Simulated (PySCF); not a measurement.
Published values to compare with (the computed states carry no symmetry labels, so the two lists aren't matched line by line):

```
    state  E (eV)      f   kind of transition  source
3B1(n→π*)    3.57         vertical absorption     [1]
3B2(π→π*)    3.74         vertical absorption     [1]
1B1(n→π*)    3.80  0.000  vertical absorption     [1]
3B2(π→π*)    4.24         vertical absorption     [1]
3A2(n→π*)    4.32         vertical absorption     [1]
1A2(n→π*)    4.52         vertical absorption     [1]
1B2(π→π*)    4.89  0.025  vertical absorption     [1]
1B2(π→π*)    6.21  0.373  vertical absorption     [1]
1B2(n→3s)    7.20  0.034  vertical absorption     [1]
```

[1] computed, theoretical best estimate (aug-cc-pVTZ, frozen core, CC3 geometry), gas; Veril, Scemama, Caffarel, Lipparini, Boggio-Pasqua, Jacquemin, Loos, WIREs Comput. Mol. Sci. 2021, 11, e1517 (QUESTDB)

Species: C4H3NO2.
Atom-mapped SMILES: `[O:1]=[C:2]1[CH:3]=[CH:4][C:5](=[O:6])[NH:7]1` (hydrogens: H8 on C3; H9 on C4; H10 on N7)

Cartesian coordinates in Å at the GFN2-xTB level; atoms count from 1:
```
atom  x, y, z in Å
O1     2.360    0.520    0.017
C2     1.184    0.276    0.009
C3     0.024    1.216    0.044
C4    -1.103    0.512    0.016
C5    -0.765   -0.942   -0.039
O6    -1.498   -1.892   -0.074
N7     0.618   -0.985   -0.039
H8     0.156    2.281    0.085
H9    -2.120    0.858    0.028
H10    1.152   -1.840   -0.069
```

Theory: TDDFT B3LYP/def2-SVPD, vertical, gas phase, core orbitals frozen in the response in PySCF 2.14.0, density-fitted response routines.

Computed singlets: 3.43 eV (f 0.000); 4.21 eV (f 0.000); 4.53 eV (f 0.005); 5.78 eV (f 0.325); 7.25 eV (f 0.000); 7.44 eV (f 0.017); 7.47 eV (f 0.002); 7.76 eV (f 0.003). Computed triplets (Tamm–Dancoff): 3.04, 3.48, 3.76 eV.

**Question.** How does the lowest computed singlet compare with the best estimate listed for the lowest singlet (vertical absorption)?

**Answer.** 3.43 eV against 3.80 eV for 1B1(n→π*) [1]: a difference of -0.37 eV. Geometry and basis of the two calculations needn't be the same.

**Question.** How does the lowest computed triplet compare with the best estimate listed for the lowest triplet (vertical absorption)?

**Answer.** 3.04 eV against 3.57 eV for 3B1(n→π*) [1]: a difference of -0.53 eV. Geometry and basis of the two calculations needn't be the same.

Cost: the TDDFT B3LYP/def2-SVPD run behind this (10 atoms in its input) took 16 s (wall time) on one thread (processor not recorded).
